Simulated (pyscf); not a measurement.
One four-centre exchange on the singlet surface with elements of a group swapped. ωB97M-D3(BJ)/def2-TZVP, kcal/mol, from the separated reactants. PySCF, gas phase, ωB97X-D3(BJ)/def2-SVP geometries.

```
step                                barrier  reaction energy  imaginary mode (i cm⁻¹)
----------------------------------  -------  ---------------  -----------------------
HS–GaH–SH + H₂ → HS–GaH₂ + H₂S         31.9            +16.3                     1303
HSe–GaH–SeH + H₂ → H₂Ga–SeH + H₂Se      ___              ___                     1251
```

Task: Fill in the missing entries.

Result: 
- HSe–GaH–SeH + H₂ → H₂Ga–SeH + H₂Se, barrier: 32.9
- HSe–GaH–SeH + H₂ → H₂Ga–SeH + H₂Se, reaction energy: +19.1

Row 1: On the product side the descent ends in an adduct with a Ga–S contact (not fully relaxed), 12.5 kcal/mol under the separated species and 24.4 kcal/mol under the saddle at ωB97X-D3(BJ)/def2-TZVP. Row 2: On the product side the descent ends in an adduct with a Ga–Se contact, 13.2 kcal/mol under the separated species and 21.8 kcal/mol under the saddle at ωB97X-D3(BJ)/def2-TZVP. Each row is the saddle that its search found. Elements up to Kr have no core potential and no relativistic terms here.
